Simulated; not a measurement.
Ideal-gas functions of CH$_{3}$FO$_{2}$, SMILES `OC(O)F` at 400 K and 1 bar, from a frequency run at PBE0-D4/def2-TZVP.

Molar mass 66.03 g/mol, point group C1 (symmetry number 1), electronic degeneracy 1, moments of inertia 49.594, 51.057, 90.07 u Å². Harmonic wavenumbers (cm⁻¹, unscaled): 259, 382, 516, 563, 662, 1009, 1088, 1167, 1270, 1327, 1411, 1446, 3082, 3808, 3865.

Use S(trans) = R[1.5 ln M + 2.5 ln T − 1.1517]; rotational temperatures θ = 24.2544 K / I; S(rot) = R[ln(√π/σ · √(T³/θAθBθC)) + 1.5]; for each mode x = 1.438777 ν̃/T, S = R[x/(eˣ − 1) − ln(1 − e⁻ˣ)] and H = RT x/(eˣ − 1); 1 cm⁻¹ = 0.0119627 kJ/mol; R = 8.31446 J/(mol·K).

Question: By hand: the entropy, in J/(mol·K).

Answer: Translation 167.2. Rotation: θ = 0.4891, 0.475, 0.2693 K, giving 103.5. Vibration, mode by mode: 9.20, 6.30, 4.27, 3.74, 2.82, 1.05, 0.83, 0.66, 0.49, 0.41, 0.32, 0.29, 0.00, 0.00, 0.00, in all 30.4. Electronic 0.0. Sum 301.1 J/(mol·K).

Question: By hand: H − E and G − E in kJ/mol, counted from the electronic energy.

Answer: Zero-point energy ½ × 21855 × 0.0119627 = 130.7; thermal vibration 7.8; translation, rotation and pV give 4 RT = 13.3. H − E = 151.8 kJ/mol, and G − E = 151.8 − 400 × 301.1/1000 = 31.4 kJ/mol.

Vibration gives 10 % of the entropy. The sum counts one conformer and one mirror image; others add a mixing term.

Wall times of runs on this molecule (7 atoms): PBE0-D4/def2-TZVP relaxation, 15 s; PBE0-D4/def2-TZVP vibrational analysis, 60 s. They ran on 2 threads of Arm Neoverse V1. The hosts were shared, and the program was a development build.
